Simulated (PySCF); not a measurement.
# One shape, several levels: C6H6 (2,4-hexadiyne)

We compute a comparison of 6 runs (B3LYP/6-31G*, M06-2X/6-31G*, PBE/6-31G*, TPSS/6-31G*, revPBE/6-31G*, wB97X/6-31G*) of C6H6 (2,4-hexadiyne). Input form: a Python script.

The calculation is run with PySCF 2.14.0.

1 further run of the same task is left out (set aside as unsound or not needed).

**1. The system as given**

C6H6: 12 atoms, total charge 0, spin state singlet. As SMILES, `CC#CC#CC`. The coordinates come from a GFN2-xTB relaxation.

Bond lengths: C1–C2 1.443 Å, C2–C3 1.206 Å, C3–C4 1.359 Å, C4–C5 1.206 Å, C5–C6 1.443 Å, C1–H7 1.091 Å, C1–H8 1.091 Å, C1–H9 1.091 Å, C6–H10 1.091 Å, C6–H11 1.091 Å, C6–H12 1.091 Å. Some angles: C1–C2–C3 179.9°, C2–C3–C4 179.8°, C3–C4–C5 180.0°, C4–C5–C6 180.0°, C2–C1–H7 110.1°, C2–C1–H8 110.1°, C2–C1–H9 110.2°, C5–C6–H10 110.1°, C5–C6–H11 110.1°, C5–C6–H12 110.1°.

**2. A single-point energy at B3LYP/6-31G(d) (spherical functions) (run 1)**

input.py reads:

```python
# CC#CC#CC
from pyscf import gto, dft

mol = gto.M(
    atom='''
C       -0.769530      -1.789470       2.699490
C       -0.435400      -1.010500       1.531810
C       -0.156270      -0.360600       0.554550
C        0.157580       0.368630      -0.548960
C        0.436220       1.015300      -1.528480
C        0.769200       1.787860      -2.700610
H        0.080660      -2.405730       2.994780
H       -1.618190      -2.440180       2.484970
H       -1.031790      -1.130760       3.528120
H        1.849040       1.927370      -2.763130
H        0.289930       2.766290      -2.653480
H        0.428550       1.271760      -3.599070
''',
    basis='6-31g*',
    max_memory=1860,
    spin=0,
    verbose=3,
)

ks = dft.RKS(mol, xc='b3lyp')
ks.grids.level = 5
ks.conv_tol = 1e-10
ks.kernel()
if not ks.converged:
    ks = ks.newton().run(ks.mo_coeff, ks.mo_occ)

etot = ks.e_tot
print(f'total energy: {etot:.8f} hartree')
```

The run is started by

```bash
$ OMP_NUM_THREADS=1 python input.py
```

Log:

```text
converged SCF energy = -232.13112192779
total energy: -232.13112193 hartree
```

Wall time 27 s (1 thread of Intel Xeon at 2.70GHz, shared host); peak memory 0.49 GiB.

**3. A single-point energy at M06-2X/6-31G(d) (spherical functions) (run 2)**

start.xyz reads:

```xyz
12

C     -0.769530    -1.789470     2.699490
C     -0.435400    -1.010500     1.531810
C     -0.156270    -0.360600     0.554550
C      0.157580     0.368630    -0.548960
C      0.436220     1.015300    -1.528480
C      0.769200     1.787860    -2.700610
H      0.080660    -2.405730     2.994780
H     -1.618190    -2.440180     2.484970
H     -1.031790    -1.130760     3.528120
H      1.849040     1.927370    -2.763130
H      0.289930     2.766290    -2.653480
H      0.428550     1.271760    -3.599070
```

run.py reads:

```python
# CC#CC#CC
from pyscf import gto, dft

mol = gto.M(
    atom='start.xyz',
    verbose=3,
    basis='6-31g*',
    max_memory=1860,
)

ks = dft.RKS(mol)
ks.xc = 'm06-2x'
ks.conv_tol = 1e-10
ks.grids.level = 5
ks.kernel()
if not ks.converged:
    ks = ks.newton().run(ks.mo_coeff, ks.mo_occ)

etot = ks.e_tot
print(f'total energy: {etot:.8f} hartree')
```

The run is started by

```bash
$ OMP_NUM_THREADS=1 python run.py
```

Log:

```text
converged SCF energy = -232.01813212745
total energy: -232.01813213 hartree
```

Run time: 39 s. Hardware: 1 thread of Intel Xeon at 2.70GHz, shared host; peak memory 0.55 GiB.

Run 3 isn't shown in full; the table further down has it.

**4. A single-point energy at TPSS/6-31G(d) (spherical functions) (run 4)**

calc.py reads:

```python
from pyscf import gto, dft

mol = gto.Mole()
mol.atom = [
    ('C', (-0.769530, -1.789470, 2.699490)),
    ('C', (-0.435400, -1.010500, 1.531810)),
    ('C', (-0.156270, -0.360600, 0.554550)),
    ('C', (0.157580, 0.368630, -0.548960)),
    ('C', (0.436220, 1.015300, -1.528480)),
    ('C', (0.769200, 1.787860, -2.700610)),
    ('H', (0.080660, -2.405730, 2.994780)),
    ('H', (-1.618190, -2.440180, 2.484970)),
    ('H', (-1.031790, -1.130760, 3.528120)),
    ('H', (1.849040, 1.927370, -2.763130)),
    ('H', (0.289930, 2.766290, -2.653480)),
    ('H', (0.428550, 1.271760, -3.599070)),
]
mol.verbose = 3
mol.basis = '6-31g*'
mol.spin = 0
mol.max_memory = 1860
mol.build()

mf = dft.RKS(mol)
mf.xc = 'tpss'
mf.conv_tol = 1e-10
mf.grids.level = 5
mf.kernel()
if not mf.converged:
    mf = mf.newton().run(mf.mo_coeff, mf.mo_occ)

e_tot = mf.e_tot
print(f'total energy: {e_tot:.8f} hartree')
```

The run is started by

```bash
$ OMP_NUM_THREADS=1 python calc.py
```

Log:

```text
converged SCF energy = -232.173506451847
total energy: -232.17350645 hartree
```

Wall time 45 s (1 thread of Intel Xeon at 2.70GHz, shared host); peak memory 0.55 GiB.

Run 5 isn't shown in full; the table further down has it.

**5. The energy at wB97X/6-31G(d) (spherical functions) (run 6)**

input.py reads:

```python
# CC#CC#CC
from pyscf import gto, dft

molecule = gto.M(
    atom='''
C   -0.769530  -1.789470   2.699490
C   -0.435400  -1.010500   1.531810
C   -0.156270  -0.360600   0.554550
C    0.157580   0.368630  -0.548960
C    0.436220   1.015300  -1.528480
C    0.769200   1.787860  -2.700610
H    0.080660  -2.405730   2.994780
H   -1.618190  -2.440180   2.484970
H   -1.031790  -1.130760   3.528120
H    1.849040   1.927370  -2.763130
H    0.289930   2.766290  -2.653480
H    0.428550   1.271760  -3.599070
''',
    basis='6-31g*',
    verbose=3,
    max_memory=1860,
    charge=0,
)

mf = dft.RKS(molecule)
mf.xc = 'wb97x'
mf.grids.level = 5
mf.conv_tol = 1e-10
mf.kernel()
if not mf.converged:
    mf = mf.newton().run(mf.mo_coeff, mf.mo_occ)

e_tot = mf.e_tot
print('E(%s) = %.9f' % ('WB97X', e_tot))
```

The run is started by

```bash
$ OMP_NUM_THREADS=1 python input.py
```

Log:

```text
converged SCF energy = -232.053946157944
E(WB97X) = -232.053946158
```

It took 35 s on 1 thread of Intel Xeon at 2.70GHz, shared host; peak memory 0.49 GiB.

**6. Overview of the runs**

| run | level | energy (Eh) | dipole moment (D) | HOMO energy (eV) | LUMO energy (eV) | wall time |
| --- | --- | --- | --- | --- | --- | --- |
| 1 | B3LYP/6-31G* (spherical functions) | -232.131122 | 0.01 | -6.12 | 0.18 | 27 s |
| 2 | M06-2X/6-31G* (spherical functions) | -232.018132 | 0.01 | -7.58 | 1.20 | 39 s |
| 3 | PBE/6-31G* (spherical functions) | -231.812557 | 0.01 | -5.25 | -0.56 | 27 s |
| 4 | TPSS/6-31G* (spherical functions) | -232.173506 | 0.01 | -5.31 | -0.44 | 45 s |
| 5 | revPBE/6-31G* (spherical functions) | -232.065956 | 0.01 | -5.22 | -0.51 | 23 s |
| 6 | wB97X/6-31G* (spherical functions) | -232.053946 | 0.01 | -8.63 | 2.45 | 35 s |

**7. What came out**

| quantity | value |
| --- | --- |
| run 6: total energy | -232.05395 Eh |
| run 6: dipole moment | 0.01 D |
| run 6: HOMO energy | -8.63 eV |
| run 6: LUMO energy | 2.45 eV |
| run 6: HOMO–LUMO gap | 11.08 eV |

The HOMO–LUMO gap runs from 4.70 eV (PBE/6-31G*) to 11.08 eV (wB97X/6-31G*). Totals of different functionals can't be ranked against each other. All runs together took 3.3 min, the longest 45 s.
